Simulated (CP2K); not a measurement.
# PBE0/TZV2P-MOLOPT-PBE0-GTH (core potential) run of C3H7Cl (1-chloropropane)

Aim: the energy change on altering one bond length of C3H7Cl (1-chloropropane) at PBE0/TZV2P-MOLOPT-PBE0-GTH (core potential), from 2 runs. 

The calculation is run with CP2K 2026.2.

### Step 1. The molecule

The species is C3H7Cl (11 atoms), meant as a singlet with charge 0. As SMILES, `CCCCl`. The shape is that of a PBE0-D4/def2-TZVP optimisation. This is one conformer, not always the lowest.

Bond lengths: C1–C2 1.517 Å, C2–C3 1.511 Å, C3–Cl4 1.790 Å, C1–H5 1.091 Å, C1–H6 1.092 Å, C1–H7 1.094 Å, C2–H8 1.094 Å, C2–H9 1.097 Å, C3–H10 1.089 Å, C3–H11 1.091 Å. Some angles: C1–C2–C3 114.0°, C2–C3–Cl4 112.2°, C1–C2–H8 110.4°, C1–C2–H9 109.9°, C3–C2–H8 109.0°, C3–C2–H9 106.7°, C2–C1–H5 111.0°, C2–C1–H6 111.0°, C2–C1–H7 111.1°, C2–C3–H10 111.6°.

### Step 2. The energy at PBE0/TZV2P-MOLOPT-PBE0-GTH (core potential)

mol.inp

```
&GLOBAL
  PROJECT_NAME mol
  RUN_TYPE ENERGY
  PRINT_LEVEL MEDIUM
&END
&FORCE_EVAL
  METHOD Quickstep
  &DFT
    BASIS_SET_FILE_NAME BASIS_MOLOPT_UZH
    BASIS_SET_FILE_NAME BASIS_ADMM_UZH
    POTENTIAL_FILE_NAME POTENTIAL_UZH
    CHARGE 0
    MULTIPLICITY 1
    &QS
      METHOD GPW
      EPS_DEFAULT 1.0E-10
    &END
    &MGRID
      CUTOFF 400
      REL_CUTOFF 50
      NGRIDS 4
    &END
    &POISSON
      PERIODIC NONE
      POISSON_SOLVER MULTIPOLE
    &END
    &SCF
      SCF_GUESS ATOMIC
      EPS_SCF 1.0E-06
      MAX_SCF 100
      ADDED_MOS 3
      &DIAGONALIZATION
        ALGORITHM STANDARD
      &END
      &MIXING
        METHOD DIRECT_P_MIXING
        ALPHA 0.4
      &END
    &END
    &XC
      &XC_FUNCTIONAL
        &PBE
          SCALE_X 0.75
          SCALE_C 1.0
        &END
      &END
      &HF
        FRACTION 0.25
        &SCREENING
          EPS_SCHWARZ 1.0E-09
          SCREEN_ON_INITIAL_P F
        &END
        &INTERACTION_POTENTIAL
          POTENTIAL_TYPE COULOMB
        &END
        &MEMORY
          MAX_MEMORY 1050
        &END
      &END
    &END
    &AUXILIARY_DENSITY_MATRIX_METHOD
      ADMM_TYPE ADMMS
      EXCH_CORRECTION_FUNC PBEX
    &END
    &PRINT
      &MOMENTS
        PERIODIC F
        REFERENCE COM
        MAX_MOMENT 1
      &END
      &MO ON
        ENERGIES T
        OCCUPATION_NUMBERS T
        NDIGITS 6
        &EACH
          QS_SCF 0
        &END
        ADD_LAST NUMERIC
      &END
      &HIRSHFELD OFF
      &END
    &END
  &END
  &SUBSYS
    &CELL
      ABC [angstrom] 10.3 10.4 10.5
      PERIODIC NONE
    &END
    &COORD
      C     -0.811400     1.004000     0.042600
      C     -0.136300    -0.246800     0.573600
      C      0.973200    -0.768100    -0.310500
      Cl     0.367700    -1.319700    -1.901800
      H     -1.275800     0.816000    -0.927000
      H     -1.588000     1.349300     0.727700
      H     -0.090500     1.816700    -0.083200
      H     -0.872100    -1.041800     0.726600
      H      0.310900    -0.042500     1.554000
      H      1.471500    -1.627200     0.136700
      H      1.716000     0.003200    -0.518100
    &END
    &TOPOLOGY
      &CENTER_COORDINATES
      &END
    &END
    &KIND C
      BASIS_SET ORB TZV2P-MOLOPT-PBE0-GTH-q4
      BASIS_SET AUX_FIT admm-tzp-q4
      POTENTIAL GTH-PBE0-q4
    &END
    &KIND Cl
      BASIS_SET ORB TZV2P-MOLOPT-PBE0-GTH-q7
      BASIS_SET AUX_FIT admm-tzp-q7
      POTENTIAL GTH-PBE0-q7
    &END
    &KIND H
      BASIS_SET ORB TZV2P-MOLOPT-PBE0-GTH-q1
      BASIS_SET AUX_FIT admm-tzp-q1
      POTENTIAL GTH-PBE0-q1
    &END
  &END
&END
```

The run is started by

```bash
$ OMP_NUM_THREADS=1 cp2k.psmp mol.inp > mol.out
```

The program printed:

```text
CP2K| version string:                                       CP2K version 2026.2
[...]
 GLOBAL| Method name                                                        CP2K
[...]
 GLOBAL| Run type                                                         ENERGY
[...]
 DFT| Spin restricted Kohn-Sham (RKS) calculation                            RKS
 DFT| Multiplicity                                                             1
[...]
 DFT| Charge                                                                   0
[...]
 FUNCTIONAL| PBE:
 QS| Method:                                                                 GPW
[...]
 QS| Density cutoff [a.u.]:                                                200.0
[...]
 QS| Relative density cutoff [a.u.]:                                        25.0
[...]
                             - Atoms:                                         11
[...]
                             - Spherical basis functions:                    214
[...]
 Number of electrons:                                                         26
[...]
     1 P_Mix/Diag. 0.40E+00    3.8     1.56807614       -33.0997238894 -3.31E+01
[...]
    15 DIIS/Diag.  0.27E-06    2.3     0.00000039       -36.2583157011 -7.71E-12
  *** SCF run converged in    15 steps ***
[...]
  Overlap energy of the core charge distribution:               0.00000235278988
  Self energy of the core charge distribution:                -83.12607910430931
  Core Hamiltonian energy:                                     23.75374043690361
  Hartree energy:                                              33.82798591537768
  Exchange-correlation energy:                                 -8.25281832256862
  Hartree-Fock Exchange energy:                                -2.46114697927605
  Total energy:                                               -36.25831570108281
[...]
                     Mulliken Population Analysis
 #  Atom  Element  Kind  Atomic population                           Net charge
       1     C        1          4.150572                             -0.150572
       2     C        1          4.057005                             -0.057005
       3     C        1          3.955476                              0.044524
       4     Cl       2          7.274074                             -0.274074
       5     H        3          0.936677                              0.063323
       6     H        3          0.943252                              0.056748
       7     H        3          0.954492                              0.045508
       8     H        3          0.940022                              0.059978
       9     H        3          0.943674                              0.056326
      10     H        3          0.919042                              0.080958
      11     H        3          0.925714                              0.074286
 # Total charge                             26.000000                 -0.000000
[...]
  Dipole moment [Debye]
    X=  0.4220049E+00 Y=  0.7338505E+00 Z=  0.1927377E+01  Total=      2.1050905
 ENERGY| Total FORCE_EVAL ( QS ) energy [hartree]            -36.258315701082815
[...]
```

Run time: 37 s. Hardware: 1 thread of Arm Neoverse V2, shared host; peak memory 1 GiB.

### Step 3. The distorted shape

calc.inp

```
&GLOBAL
   PROJECT calc
   RUN_TYPE ENERGY
   PRINT_LEVEL MEDIUM
&END GLOBAL
&FORCE_EVAL
   METHOD QUICKSTEP
   &DFT
      BASIS_SET_FILE_NAME BASIS_MOLOPT_UZH
      BASIS_SET_FILE_NAME BASIS_ADMM_UZH
      POTENTIAL_FILE_NAME POTENTIAL_UZH
      CHARGE 0
      MULTIPLICITY 1
      # Quickstep
      &QS
         METHOD GPW
         EPS_DEFAULT 1.0E-10
      &END QS
      # plane-wave cutoff in Ry
      &MGRID
         CUTOFF 400
         REL_CUTOFF 50
         NGRIDS 4
      &END MGRID
      &POISSON
         PERIODIC NONE
         POISSON_SOLVER MULTIPOLE
      &END POISSON
      &SCF
         SCF_GUESS ATOMIC
         EPS_SCF 1.0E-06
         MAX_SCF 150
         ADDED_MOS 10
         &DIAGONALIZATION
            ALGORITHM STANDARD
         &END DIAGONALIZATION
         &MIXING
            METHOD DIRECT_P_MIXING
            ALPHA 0.4
         &END MIXING
      &END SCF
      # functional
      &XC
         &XC_FUNCTIONAL
            &PBE
               SCALE_X 0.75
               SCALE_C 1.0
            &END PBE
         &END XC_FUNCTIONAL
         &HF
            FRACTION 0.25
            &SCREENING
               EPS_SCHWARZ 1.0E-09
               SCREEN_ON_INITIAL_P F
            &END SCREENING
            &INTERACTION_POTENTIAL
               POTENTIAL_TYPE COULOMB
            &END INTERACTION_POTENTIAL
            &MEMORY
               MAX_MEMORY 1050
            &END MEMORY
         &END HF
      &END XC
      &AUXILIARY_DENSITY_MATRIX_METHOD
         ADMM_TYPE ADMMS
         EXCH_CORRECTION_FUNC PBEX
      &END AUXILIARY_DENSITY_MATRIX_METHOD
      &PRINT
         &MOMENTS
            PERIODIC F
            REFERENCE COM
            MAX_MOMENT 1
         &END MOMENTS
         &MO ON
            ENERGIES T
            OCCUPATION_NUMBERS T
            NDIGITS 6
            &EACH
               QS_SCF 0
            &END EACH
            ADD_LAST NUMERIC
         &END MO
         &HIRSHFELD OFF
         &END HIRSHFELD
      &END PRINT
   &END DFT
   &SUBSYS
      # box in angstrom
      &CELL
         ABC [angstrom] 10.3 10.9 10.5
         PERIODIC NONE
      &END CELL
      &COORD
         UNIT bohr
         C     -2.0041566     2.7090301    -0.3420480
         C     -0.7284025     0.3453607     0.6613966
         C      1.3682486    -0.6397536    -1.0093103
         Cl     0.2240195    -1.6821265    -4.0164315
         H     -2.8817454     2.3537616    -2.1743264
         H     -3.4717179     3.3615525     0.9526034
         H     -0.6418530     4.2448105    -0.5797755
         H     -2.1188630    -1.1569716     0.9505247
         H      0.1166830     0.7314317     2.5140841
         H      2.7807320    -3.0749623     0.2583256
         H      2.7719372     0.8177922    -1.4016174
      &END COORD
      &TOPOLOGY
         &CENTER_COORDINATES
         &END CENTER_COORDINATES
      &END TOPOLOGY
      &KIND C
         BASIS_SET ORB TZV2P-MOLOPT-PBE0-GTH-q4
         BASIS_SET AUX_FIT admm-tzp-q4
         POTENTIAL GTH-PBE0-q4
      &END KIND
      &KIND Cl
         BASIS_SET ORB TZV2P-MOLOPT-PBE0-GTH-q7
         BASIS_SET AUX_FIT admm-tzp-q7
         POTENTIAL GTH-PBE0-q7
      &END KIND
      &KIND H
         BASIS_SET ORB TZV2P-MOLOPT-PBE0-GTH-q1
         BASIS_SET AUX_FIT admm-tzp-q1
         POTENTIAL GTH-PBE0-q1
      &END KIND
   &END SUBSYS
&END FORCE_EVAL
```

The run is started by

```bash
$ OMP_NUM_THREADS=1 cp2k.psmp calc.inp > calc.out
```

The program printed (excerpt; [...] marks lines left out):

```text
CP2K| version string:                                       CP2K version 2026.2
[...]
 GLOBAL| Method name                                                        CP2K
[...]
 GLOBAL| Run type                                                         ENERGY
[...]
 DFT| Spin restricted Kohn-Sham (RKS) calculation                            RKS
 DFT| Multiplicity                                                             1
[...]
 DFT| Charge                                                                   0
[...]
 FUNCTIONAL| PBE:
 QS| Method:                                                                 GPW
[...]
 QS| Density cutoff [a.u.]:                                                200.0
[...]
 QS| Relative density cutoff [a.u.]:                                        25.0
[...]
                             - Atoms:                                         11
[...]
                             - Spherical basis functions:                    214
[...]
 Number of electrons:                                                         26
[...]
     1 P_Mix/Diag. 0.40E+00    4.2     1.89436900       -32.6803267080 -3.27E+01
[...]
    16 DIIS/Diag.  0.24E-06    2.6     0.00000027       -36.1829655155 -1.33E-12
  *** SCF run converged in    16 steps ***
[...]
  Overlap energy of the core charge distribution:               0.00000199146923
  Self energy of the core charge distribution:                -83.12607910430931
  Core Hamiltonian energy:                                     23.40987346465070
  Hartree energy:                                              34.10567109859995
  Exchange-correlation energy:                                 -8.14995311465810
  Hartree-Fock Exchange energy:                                -2.42247985120998
  Total energy:                                               -36.18296551545751
[...]
                     Mulliken Population Analysis
 #  Atom  Element  Kind  Atomic population                           Net charge
       1     C        1          4.148851                             -0.148851
       2     C        1          4.049516                             -0.049516
       3     C        1          4.022489                             -0.022489
[...]
  Dipole moment [Debye]
    X=  0.1951682E-01 Y=  0.1077380E+01 Z=  0.1617045E+01  Total=      1.9431838
 ENERGY| Total FORCE_EVAL ( QS ) energy [hartree]            -36.182965515457511
[...]
```

It took 44 s on 1 thread of Arm Neoverse V2, shared host; peak memory 1.1 GiB.

### Step 4. Results

At PBE0/TZV2P-MOLOPT-PBE0-GTH (core potential):

| quantity | value |
| --- | --- |
| first shape: total energy | -36.25832 Eh |
| first shape: dipole moment | 2.11 D |
| first shape: HOMO energy | -8.24 eV |
| first shape: LUMO energy | 1.07 eV |
| first shape: HOMO–LUMO gap | 9.32 eV |
| distorted shape: total energy | -36.18297 Eh |
| distorted shape: dipole moment | 1.94 D |
| distorted shape: HOMO energy | -7.87 eV |
| distorted shape: LUMO energy | -0.25 eV |
| distorted shape: HOMO–LUMO gap | 7.62 eV |
| energy change with the C3–H10 bond stretched from 1.089 to 1.634 Å | 2.050 eV |

What this shows: With the C3–H10 bond stretched from 1.089 to 1.634 Å the energy rises by 2.05 eV (47 kcal/mol). Mulliken charges (distorted shape) run from -0.24 on Cl4 to +0.09 on H11; they depend strongly on the basis.
